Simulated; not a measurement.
Chalcopyrite AgGaSe₂, treated with revPBE (PAW).

Settings: plane-wave cutoff 520 eV, 8×8×8 k mesh, Fermi–Dirac smearing 0.01 eV, no spin polarisation, scalar-relativistic PAW data made under PBE.

Equation-of-state points:

```tsv
V (Å³/atom)	E − E_lowest (meV/atom)	P (GPa)
25.477	6.47	2.026
26.007	1.57	0.955
26.538	0.00	0.008
27.069	1.39	-0.830
27.600	5.42	-1.580
```

**Question.** Fit the third-order Birch–Murnaghan equation and give B0 and B′.

**Answer.** V0 = 26.543 Å³/atom, B0 = 44.6 GPa, B′ = 5.0 (fit to the energies at full precision).

Shape and atoms are relaxed at each volume.
